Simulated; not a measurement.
# What a trial cell of Co3H relaxes into

Level of theory: DFT PBE, scalar-relativistic, plane waves, PAW. Cutoff 420 eV, Γ-centred k mesh, Gaussian smearing, collinear spin, first started from parallel moments.

The start puts Co3H on the Cu3Au (L1_2) structure type (Pm-3m, No. 221), with H in place of Au, Co in place of Cu, at a guessed volume.

```
Co H
1.0
     3.20317    0.00000    0.00000
     0.00000    3.20317    0.00000
     0.00000    0.00000    3.20317
Co H
3 1
Direct
  0.00000 0.50000 0.50000
  0.50000 0.00000 0.50000
  0.50000 0.50000 0.00000
  0.00000 0.00000 0.00000
```

Steps on the 6×6×6 mesh (4 atoms). 7 of 8 steps are shown, and the free energy counts from the last. Trial steps that were taken back and renewals of the plane-wave basis can be among the rows.

```csv
step,ΔF (meV/atom),V (Å³/atom),P (GPa)
1,234.7,8.22,50.12
2,60.2,9.02,21.01
3,11.3,9.71,3.12
4,10.1,9.84,0.23
5,1.0,9.84,2.37
6,0.2,9.95,0.43
8,0.0,9.97,0.00
```

A final relaxation ran on a 14×14×14 mesh. The relaxed crystal, Pm-3m (No. 221):

```
Co H
1.0
     3.41654    0.00000    0.00000
     0.00000    3.41654    0.00000
     0.00000    0.00000    3.41654
Co H
3 1
Direct
  0.00000 0.50000 0.50000
  0.50000 0.00000 0.50000
  0.50000 0.50000 0.00000
  0.00000 0.00000 0.00000
```

| Quantity | Value |
| --- | --- |
| Volume per atom | 9.97 Å³ |
| Density | 7.40 g/cm³ |
| Energy over the elements | 0.61 eV/atom |
| Gap on the 14×14×14 mesh | 0 eV (a metal) |
| Net moment per atom | 1.43 μB |
| Largest site moment | 1.92 μB |

Energies over the elements count from the elements' standard structures at the same level (H₂ as a molecule), with no empirical corrections.

The final run used a 14×14×14 mesh on its 4-atom cell and 0.10 eV smearing. For metals, differences of a few meV/atom aren't resolved.

A structure relaxed within its symmetry needn't be a true minimum.

Cost: 3 runs of about 1.7 core-minutes in all, on Arm Neoverse V1 (shared hosts).